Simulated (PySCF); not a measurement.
Geometries of 5 isomers of C5H8, from PBE0-D3(BJ)/def2-TZVP geometry optimisation, gas phase in PySCF. One conformer each, no zero-point energy, no frequencies.

Question: Which isomer lies lowest at this level?
A.
```xyz
13
angstrom
C      2.315   -0.062    0.466
C      1.202    0.349   -0.124
C      0.014   -0.516   -0.413
C     -1.209   -0.048    0.312
C     -2.322    0.369   -0.272
H      2.440   -1.094    0.779
H      3.140    0.614    0.657
H      1.108    1.392   -0.419
H     -0.189   -0.518   -1.490
H      0.246   -1.547   -0.123
H     -1.142   -0.048    1.399
H     -2.421    0.388   -1.354
H     -3.176    0.704    0.305
```
B.
```xyz
13
angstrom
C      1.741    0.151   -0.975
C      0.608    0.036   -0.306
C     -0.135    0.932    0.661
C     -1.311   -0.074    0.642
C     -0.470   -1.025   -0.247
H      2.368    1.032   -0.877
H      2.082   -0.629   -1.647
H     -0.359    1.936    0.293
H      0.355    1.031    1.634
H     -2.204    0.309    0.147
H     -1.600   -0.477    1.613
H     -0.155   -1.943    0.256
H     -0.913   -1.299   -1.207
```
C.
```xyz
13
angstrom
C     -1.137    0.182   -0.468
C     -0.694    0.135    1.021
C      0.754    0.295    0.578
C      1.122   -0.805   -0.360
C      0.320    0.341   -0.880
H     -1.648   -0.701   -0.862
H     -1.743    1.062   -0.684
H     -1.067    0.992    1.583
H     -0.922   -0.777    1.579
H      1.508    0.887    1.081
H      0.663   -1.786   -0.255
H      2.161   -0.826   -0.669
H      0.687    0.976   -1.676
```
D.
```xyz
13
angstrom
C      2.702    0.143    0.465
C      1.546   -0.048   -0.100
C      0.387   -0.228   -0.663
C     -0.862    0.530   -0.316
C     -1.947   -0.377    0.250
H      3.417    0.852    0.060
H      2.990   -0.402    1.358
H      0.302   -0.998   -1.429
H     -1.237    1.023   -1.220
H     -0.618    1.320    0.397
H     -2.856    0.188    0.469
H     -1.611   -0.855    1.173
H     -2.207   -1.168   -0.458
```
E.
```xyz
13
angstrom
C     -2.592    0.444    0.508
C     -1.530   -0.165   -0.021
C     -0.156    0.177    0.277
C      0.900   -0.441   -0.256
C      2.320   -0.110    0.035
H     -3.600    0.145    0.249
H     -2.481    1.259    1.215
H     -1.681   -0.979   -0.728
H      0.004    0.992    0.981
H      0.721   -1.253   -0.959
H      2.401    0.729    0.729
H      2.843   -0.967    0.470
H      2.860    0.150   -0.882
```

Answer: E. That is `C=C/C=C/C`, 7.3 kcal/mol below the next.

| SMILES | atoms numbered as above | E (Eh) | relative (kcal/mol) | relative (kJ/mol) | dipole (D) |
| --- | --- | --- | --- | --- | --- |
| C=C/C=C/C | [CH2:1]=[CH:2]/[CH:3]=[CH:4]/[CH3:5] | -195.14024 | 0.0 | 0.0 | 0.69 |
| C=C1CCC1 | [CH2:1]=[C:2]1[CH2:3][CH2:4][CH2:5]1 | -195.12867 | 7.3 | 30.4 | 0.58 |
| C=CCC=C | [CH2:1]=[CH:2][CH2:3][CH:4]=[CH2:5] | -195.12748 | 8.0 | 33.5 | 0.12 |
| C1C[C@H]2C[C@@H]12 | [CH2:1]1[CH2:2][C@H:3]2[CH2:4][C@@H:5]12 | -195.12116 | 12.0 | 50.1 | 0.27 |
| C=C=CCC | [CH2:1]=[C:2]=[CH:3][CH2:4][CH3:5] | -195.11733 | 14.4 | 60.1 | 0.48 |

As drawn, the highest has cumulated double bonds, which the lowest lacks.

Time and hardware: 5 timed runs behind this (PBE0-D3(BJ)/def2-TZVP geometry optimisation; inputs of 13 atoms) needed 1.8 to 8.1 min of wall time each (median 3.4 min), on 2 threads of various AMD EPYC and Intel Xeon processors. The hosts were shared with other jobs, which can slow a run.
